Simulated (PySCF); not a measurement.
# C2H4N2 (SMILES NC#CN): a chain of runs

Aim: a transition-state search (wB97/LANL2DZ), then vibrational wavenumbers, then a reaction path (wB97/LANL2DZ), then a single-point energy (wB97/LANL2DZ), then the energy (B3LYP-D3(0)/ANO-pVDZ), then a single-point energy of C2H4N2. Input form: a Python script.

The calculation is run with PySCF 2.14.0.

## Step 1: The system as given

C2H4N2: 8 atoms, total charge 0, spin state singlet. As SMILES, `NC#CN`. The run starts from this shape.

Bond lengths: N1–C2 1.342 Å, C2–C3 1.207 Å, C3–N4 1.342 Å, N1–H5 1.008 Å, C2–H6 1.260 Å, N4–H7 1.008 Å, N4–H8 1.008 Å. Angles: N1–C2–C3 177.3°, C2–C3–N4 177.3°, N1–C2–H6 57.8°, C3–C2–H6 123.3°, C2–N1–H5 116.6°, C3–N4–H7 116.5°, C3–N4–H8 116.7°, H7–N4–H8 112.9°.

## Step 2: A transition-state search at wB97/LANL2DZ (sfX2C, density fitting with cc-pvtz-jkfit) (run 1)

Input file job.py:

```python
# NC#CN
from pyscf import gto, dft
from pyscf.geomopt.geometric_solver import kernel as optimise

mol = gto.M(
    atom=[
    ('N', (-0.388300, 1.867100, -0.356900)),
    ('C', (-0.098000, 0.573200, -0.148200)),
    ('C', (0.218200, -0.576700, 0.034800)),
    ('N', (0.577600, -1.862400, 0.175700)),
    ('H', (-0.775500, 2.102600, -1.257400)),
    ('H', (-0.651964, 1.286918, 0.730054)),
    ('H', (1.503900, -2.034500, 0.534200)),
    ('H', (-0.114400, -2.486400, 0.559700)),
],
    spin=0,
    charge=0,
    max_memory=1860,
    basis='lanl2dz',
    verbose=3,
)

mf = dft.RKS(mol)
mf.xc = 'wb97'
mf = mf.sfx2c1e()
mf = mf.density_fit(auxbasis='cc-pvtz-jkfit')
converged, mol_eq = optimise(mf, maxsteps=60, transition=True, hessian=True)
print('converged:', converged)
print(mol_eq.tostring())

mf.reset(mol_eq)
mol = mol_eq
mf.kernel()
e_final = mf.e_tot
print('E = %.10f Eh' % e_final)
```

Started as:

```bash
$ OMP_NUM_THREADS=1 python job.py
```

The program printed:

```text
converged SCF energy = -187.913763126757

[... 59 lines left out ...]
WARN: Mole.unit (angstrom) is changed to Bohr
[... 27 lines left out ...]
Ground State Electronic Energy    : E0                        =  -187.91376313 au (   -117917.6667 kcal/mol)
[... 103 lines left out ...]
converged SCF energy = -187.91469623264
[... 131 lines left out ...]
converged SCF energy = -187.918561633481
[... 131 lines left out ...]
converged SCF energy = -187.918709162947
[... 122 lines left out ...]
Converged! =D
[... 1 line left out ...]
converged: True
N          -0.31626038        1.91346280       -0.47842533
C          -0.13523740        0.66412962        0.11984060
C          -0.09166614       -0.62082208        0.16181145
[... 4 lines of this table left out ...]
H          -0.05323070       -2.63316955        0.47594105
converged SCF energy = -187.918829278418
E = -187.9188292784 Eh
```

Wall time 3.4 min (1 thread of Arm Neoverse V1, shared host); peak memory 0.68 GiB.

The path in brief:

```
step  energy from the first frame kept (eV)  largest force (eV/Å)
   0                                 0.0000                3.3266
   1                                 0.0407                2.8536
   2                                 0.0909                2.1427
   3                                 0.1153                1.2487
   4                                 0.0385                0.9843
   5                                -0.0254                0.7259
   6                                -0.0692                0.5311
   7                                -0.1003                0.3461
   8                                -0.1192                0.2049
   9                                -0.1230                0.4022
  10                                -0.1278                0.1458
  11                                -0.1306                0.3246
  12                                -0.1307                0.1671
  13                                -0.1316                0.1003
  14                                -0.1320                0.0433
  15                                -0.1325                0.0346
  16                                -0.1333                0.0427
  17                                -0.1346                0.0836
  18                                -0.1362                0.1210
  19                                -0.1375                0.1377
  20                                -0.1378                0.0702
  21                                -0.1378                0.0140
  22                                -0.1379                0.0052
```

After the run. Bond lengths: N1–C2 1.397 Å, C2–C3 1.286 Å, C3–N4 1.327 Å, N1–H5 1.032 Å, C2–H6 1.210 Å, N4–H7 1.013 Å, N4–H8 1.010 Å. Angles: N1–C2–C3 155.7°, C2–C3–N4 155.2°, N1–C2–H6 63.4°, C3–C2–H6 132.2°, C2–N1–H5 113.0°, C3–N4–H7 122.2°, C3–N4–H8 120.7°, H7–N4–H8 117.0°.

## Step 3: Vibrational wavenumbers at wB97/LANL2DZ (sfX2C, density fitting with cc-pvtz-jkfit) (run 2)

Input file calc.py:

```python
import numpy
from pyscf import gto, dft, symm
from pyscf.hessian import thermo

mol = gto.M(
    atom=[
    ('N', (-0.312757, 1.898477, -0.495163)),
    ('C', (-0.131734, 0.649144, 0.103103)),
    ('C', (-0.088163, -0.635808, 0.145073)),
    ('N', (0.498382, -1.817578, 0.285840)),
    ('H', (-0.642233, 1.834692, -1.471323)),
    ('H', (-0.771020, 1.462190, 0.731236)),
    ('H', (1.503762, -1.931860, 0.232438)),
    ('H', (-0.049728, -2.648156, 0.459203)),
],
    spin=0,
    verbose=3,
    max_memory=1860,
    basis='lanl2dz',
)

mf = dft.RKS(mol, xc='wb97')
mf = mf.x2c()
mf = mf.density_fit(auxbasis='cc-pvtz-jkfit')
mf.kernel()

e_final = mf.e_tot
print('E = %.10f Eh' % e_final)
hess = mf.Hessian().kernel()
modes = thermo.harmonic_analysis(mol, hess)
print('frequencies (1/cm)', numpy.round(modes['freq_wavenumber'], 1))
symm.geom.TOLERANCE = 1e-3  # for the symmetry number
th = thermo.thermo(mf, modes['freq_au'], 200, 101325)
thermo.dump_thermo(mol, th)
```

Started as:

```bash
$ OMP_NUM_THREADS=1 python calc.py
```

The program printed:

```text
converged SCF energy = -187.918829278427
E = -187.9188292784 Eh
frequencies (1/cm) [   0. +1976.4j  116.5   +0.j   249.6   +0.j   448.8   +0.j
  607.5   +0.j   664.5   +0.j   733.3   +0.j   835.2   +0.j
  894.8   +0.j  1186.    +0.j  1231.9   +0.j  1376.4   +0.j
 1717.5   +0.j  2013.3   +0.j  2525.4   +0.j  3431.6   +0.j
 3624.1   +0.j  3752.4   +0.j ]
temperature 200.0000 [K]
pressure 101325.00 [Pa]
Rotational constants [GHz] 87.09639 3.72165 3.68083
Symmetry number 1
Zero-point energy (ZPE) 0.05789 [Eh]   151977.832 [J/mol]
                           tot       elec      trans        rot        vib
Entropy [J/mol/K]       259.862      0.000    150.664     91.731     17.466
Cv [J/mol/K]             49.341      0.000     12.472     12.472     24.398
Cp [J/mol/K]             57.656      0.000     20.786     12.472     24.398
Internal energy [J/mol]                      2494.338   2494.338 154108.972
Internal energy [Eh]   -187.85823  -187.91883
Enthalpy [J/mol]                             4157.230   2494.338 154108.972
Enthalpy [Eh]          -187.85760
Gibbs free energy [J/mol]                  -25975.653 -15851.930 150615.679
Gibbs free energy [Eh] -187.87739
```

It took 82 s on 1 thread of Arm Neoverse V1, shared host; peak memory 0.66 GiB.

## Step 4: The intrinsic reaction coordinate at wB97/LANL2DZ (sfX2C, density fitting with cc-pvtz-jkfit, path step 0.2 bohr*amu^0.5) (run 3)

Input file run.py:

```python
# NC#CN
import numpy
from pyscf import gto, dft
from pyscf.hessian import thermo

mol = gto.M(
    atom=[
    ('N', (-0.316260, 1.913463, -0.478425)),
    ('C', (-0.135237, 0.664130, 0.119841)),
    ('C', (-0.091666, -0.620822, 0.161811)),
    ('N', (0.494879, -1.802592, 0.302578)),
    ('H', (-0.645736, 1.849678, -1.454585)),
    ('H', (-0.774523, 1.477176, 0.747974)),
    ('H', (1.500259, -1.916874, 0.249176)),
    ('H', (-0.053231, -2.633170, 0.475941)),
],
    max_memory=1860,
    verbose=3,
    spin=0,
    basis='lanl2dz',
)

calc0 = dft.RKS(mol)
calc0.xc = 'wb97'
calc0 = calc0.x2c()
calc0 = calc0.density_fit(auxbasis='cc-pvtz-jkfit')
calc0.kernel()
modes = thermo.harmonic_analysis(mol, calc0.Hessian().kernel())
print('lowest modes (1/cm)', numpy.round(modes['freq_wavenumber'][:3], 1))
w = numpy.sqrt(mol.atom_mass_list(isotope_avg=True))[:, None]
mode = modes['norm_mode'][0] * w
mode /= numpy.linalg.norm(mode)
scanner = calc0.nuc_grad_method().as_scanner()
x_ts, e_ts, ds = mol.atom_coords() * w, calc0.e_tot, 0.2  # mass-weighted, bohr amu^1/2
path = []
for sign in (1, -1):
    x, e_old = x_ts + sign * ds * mode, e_ts
    for k in range(1, 13):
        e, g = scanner(mol.set_geom_(x / w, unit='bohr', inplace=False))
        if e > e_old:
            break
        path.append((sign * k * ds, e, x / w, g))
        d1 = -g / w / numpy.linalg.norm(g / w)
        g2 = scanner(mol.set_geom_((x + 0.5 * ds * d1) / w, unit='bohr', inplace=False))[1] / w  # midpoint rule
        x, e_old = x - ds * g2 / numpy.linalg.norm(g2), e
path.sort(key=lambda p: p[0])
print('s (bohr amu^1/2)   E - E(TS) (kcal/mol)')
for s, e, x, g in path:
    print('%7.2f %10.3f' % (s, (e - e_ts) * 627.5095))
for s, e, x, g in (path[0], path[-1]):
    print('end at s = %.2f' % s)
    print(mol.set_geom_(x, unit='bohr', inplace=False).tostring())
```

Started as:

```bash
$ OMP_NUM_THREADS=1 python run.py
```

The program printed:

```text
converged SCF energy = -187.918829278421
lowest modes (1/cm) [  0. +1976.4j 116.5   +0.j  249.6   +0.j ]

WARN: Mole.unit (angstrom) is changed to bohr

[... 70 lines left out ...]
WARN: Mole.unit (angstrom) is changed to bohr
[... 85 lines left out ...]
converged SCF energy = -188.017168791699
[... 93 lines left out ...]
WARN: Mole.unit (angstrom) is changed to bohr
[... 85 lines left out ...]
converged SCF energy = -187.944229143124
[... 93 lines left out ...]
WARN: Mole.unit (angstrom) is changed to bohr
[... 85 lines left out ...]
converged SCF energy = -187.990875843461
[... 16 lines left out ...]
WARN: Mole.unit (angstrom) is changed to bohr

N          -0.32039382        1.88136203       -0.52098664
C          -0.17168489        0.75434198        0.16122173
C          -0.12786244       -0.64768543        0.13976066
[... 4 lines of this table left out ...]
H          -0.03314889       -2.62507691        0.41973842
end at s = 2.20

WARN: Mole.unit (angstrom) is changed to bohr

N          -0.33987386        1.88804105       -0.41534436
C          -0.11189397        0.62101828        0.07259633
C          -0.06764200       -0.60413732        0.16463372
[... 4 lines of this table left out ...]
H          -0.06021538       -2.64557130        0.48093947
```

It took 5.4 min on 1 thread of Arm Neoverse V1, shared host; peak memory 0.64 GiB.

The path in brief:

```
step  energy from the first frame kept (eV)  largest force (eV/Å)
   0                                 0.0000                1.6633
   1                                 0.0592                1.3233
   2                                 0.1954                1.9126
   3                                 0.3772                2.5095
   4                                 0.6057                3.0451
   5                                 0.8758                3.4130
   6                                 1.1736                3.5160
   7                                 1.4753                3.2622
   8                                 1.7464                2.5824
   9                                 1.9424                1.4765
  10                                 1.9337                1.5064
  11                                 1.6846                2.8340
  12                                 1.2997                3.8125
  13                                 0.8373                4.2318
  14                                 0.3580                4.1723
  15                                -0.0924                3.7847
  16                                -0.4871                3.2182
  17                                -0.8131                2.6448
  18                                -1.0672                2.1718
  19                                -1.2539                1.5807
  20                                -1.3690                1.5749
```

## Step 5: A single-point energy at wB97/LANL2DZ (sfX2C, density fitting with cc-pvtz-jkfit) (run 4)

Input file job.py:

```python
from pyscf import gto, dft

system = gto.M(
    atom=[
    ('N', (-0.388300, 1.867100, -0.356900)),
    ('C', (-0.098000, 0.573200, -0.148200)),
    ('C', (0.218200, -0.576700, 0.034800)),
    ('N', (0.577600, -1.862400, 0.175700)),
    ('H', (-0.775500, 2.102600, -1.257400)),
    ('H', (-0.831400, 2.360000, 0.402300)),
    ('H', (1.503900, -2.034500, 0.534200)),
    ('H', (-0.114400, -2.486400, 0.559700)),
],
    verbose=3,
    basis='lanl2dz',
    max_memory=1860,
    charge=0,
    spin=0,
)

myscf = dft.RKS(system)
myscf.xc = 'wb97'
myscf = myscf.x2c()
myscf = myscf.density_fit(auxbasis='cc-pvtz-jkfit')
myscf.kernel()

e_tot = myscf.e_tot
print('E = %.10f Eh' % e_tot)
```

Started as:

```bash
$ OMP_NUM_THREADS=1 python job.py
```

The program printed:

```text
converged SCF energy = -188.050048764196
E = -188.0500487642 Eh
```

Wall time 4.2 s (1 thread of Arm Neoverse V1, shared host); peak memory 0.24 GiB.

## Step 6: A single-point energy at B3LYP-D3(0)/ANO-pVDZ (run 5)

Input file input.py:

```python
from pyscf import gto, dft

mol = gto.Mole()
mol.atom = [
    ('N', (-0.316260, 1.913463, -0.478425)),
    ('C', (-0.135237, 0.664130, 0.119841)),
    ('C', (-0.091666, -0.620822, 0.161811)),
    ('N', (0.494879, -1.802592, 0.302578)),
    ('H', (-0.645736, 1.849678, -1.454585)),
    ('H', (-0.774523, 1.477176, 0.747974)),
    ('H', (1.500259, -1.916874, 0.249176)),
    ('H', (-0.053231, -2.633170, 0.475941)),
]
mol.max_memory = 1860
mol.verbose = 4
mol.spin = 0
mol.basis = 'ano-pvdz'
mol.build()

calc0 = dft.RKS(mol)
calc0.xc = 'b3lyp'
calc0.disp = 'd3zero'
calc0.kernel()

e_final = calc0.e_tot
print('E = %.10f Eh' % e_final)
dip = calc0.dip_moment()
pop, q = calc0.mulliken_pop()
```

Started as:

```bash
$ OMP_NUM_THREADS=1 python input.py
```

The program printed:

```text
PySCF version 2.14.0

[... 80 lines left out ...]
converged SCF energy = -187.993516822485
[... 1 line left out ...]
Dipole moment(X, Y, Z, Debye):  0.61474, -3.81673, -0.03414
[... 85 lines left out ...]
charge of    7H =      0.13241
```

Wall time 2.4 min (1 thread of Arm Neoverse V1, shared host); peak memory 0.37 GiB.

## Step 7: The energy at B3LYP-D3(0)/ANO-pVDZ (run 6)

Input file input.py:

```python
from pyscf import gto, dft

molecule = gto.Mole()
molecule.atom = [
    ('N', (-0.388300, 1.867100, -0.356900)),
    ('C', (-0.098000, 0.573200, -0.148200)),
    ('C', (0.218200, -0.576700, 0.034800)),
    ('N', (0.577600, -1.862400, 0.175700)),
    ('H', (-0.775500, 2.102600, -1.257400)),
    ('H', (-0.831400, 2.360000, 0.402300)),
    ('H', (1.503900, -2.034500, 0.534200)),
    ('H', (-0.114400, -2.486400, 0.559700)),
]
molecule.charge = 0
molecule.max_memory = 1860
molecule.basis = 'ano-pvdz'
molecule.verbose = 4
molecule.spin = 0
molecule.build()

ks = dft.RKS(molecule, xc='b3lyp')
ks.disp = 'd3zero'
ks.kernel()

e_final = ks.e_tot
print('E = %.10f Eh' % e_final)
ks.analyze()
```

Started as:

```bash
$ OMP_NUM_THREADS=1 python input.py
```

The program printed:

```text
PySCF version 2.14.0

[... 90 lines left out ...]
MO #1   energy= -14.3286260814167  occ= 2
[... 14 lines left out ...]
MO #16  energy= 0.107204977082798  occ= 0
[... 14 lines left out ...]
MO #31  energy= 0.646523207471777  occ= 0
[... 14 lines left out ...]
MO #46  energy= 1.27597575943923   occ= 0
[... 14 lines left out ...]
MO #61  energy= 2.10498751757632   occ= 0
[... 14 lines left out ...]
MO #76  energy= 6.54625202781177   occ= 0
[... 87 lines left out ...]
Dipole moment(X, Y, Z, Debye): -0.86509, -0.09792,  0.87356
```

Wall time 2.4 min (1 thread of Arm Neoverse V1, shared host); peak memory 0.37 GiB.

## Step 8: Results

| quantity | value |
| --- | --- |
| run 1, wB97/LANL2DZ: total energy at the end | -187.91883 Eh |
| run 1, wB97/LANL2DZ: dipole moment | 4.57 D |
| run 1, wB97/LANL2DZ: HOMO energy | -8.07 eV |
| run 1, wB97/LANL2DZ: LUMO energy | 1.56 eV |
| run 1, wB97/LANL2DZ: HOMO–LUMO gap | 9.63 eV |
| run 2, wB97/LANL2DZ: lowest harmonic wavenumber | 1976i cm⁻¹ (imaginary) |
| run 2, wB97/LANL2DZ: highest harmonic wavenumber | 3752 cm⁻¹ |
| run 3, wB97/LANL2DZ: energy at the saddle point | -187.91883 Eh |
| run 4, wB97/LANL2DZ: total energy | -188.05005 Eh |
| run 4, wB97/LANL2DZ: dipole moment | 1.74 D |
| run 4, wB97/LANL2DZ: HOMO energy | -8.45 eV |
| run 4, wB97/LANL2DZ: LUMO energy | 5.35 eV |
| run 4, wB97/LANL2DZ: HOMO–LUMO gap | 13.80 eV |
| run 5, B3LYP-D3(0)/ANO-pVDZ: total energy | -187.99352 Eh |
| run 5, B3LYP-D3(0)/ANO-pVDZ: dipole moment | 3.87 D |
| run 5, B3LYP-D3(0)/ANO-pVDZ: HOMO energy | -5.32 eV |
| run 5, B3LYP-D3(0)/ANO-pVDZ: LUMO energy | -0.71 eV |
| run 5, B3LYP-D3(0)/ANO-pVDZ: HOMO–LUMO gap | 4.61 eV |
| run 5, B3LYP-D3(0)/ANO-pVDZ: dispersion energy | -5.01 kJ/mol |
| run 6, B3LYP-D3(0)/ANO-pVDZ: total energy | -188.10487 Eh |
| run 6, B3LYP-D3(0)/ANO-pVDZ: dipole moment | 1.23 D |
| run 6, B3LYP-D3(0)/ANO-pVDZ: HOMO energy | -5.53 eV |
| run 6, B3LYP-D3(0)/ANO-pVDZ: LUMO energy | 2.92 eV |
| run 6, B3LYP-D3(0)/ANO-pVDZ: HOMO–LUMO gap | 8.45 eV |
| run 6, B3LYP-D3(0)/ANO-pVDZ: dispersion energy | -4.58 kJ/mol |

**Reading.** Mulliken charges (run 1, wB97/LANL2DZ) run from -0.59 on N4 to +0.34 on H6; they depend strongly on the basis. 1 mode is imaginary (lowest 1976i cm⁻¹): a first-order saddle point, unless the integration grid spoils the Hessian. Mulliken charges (run 2, wB97/LANL2DZ) run from -0.59 on N4 to +0.34 on H6. Mulliken charges (run 6, B3LYP-D3(0)/ANO-pVDZ) run from -0.19 on N1 to +0.11 on H5.
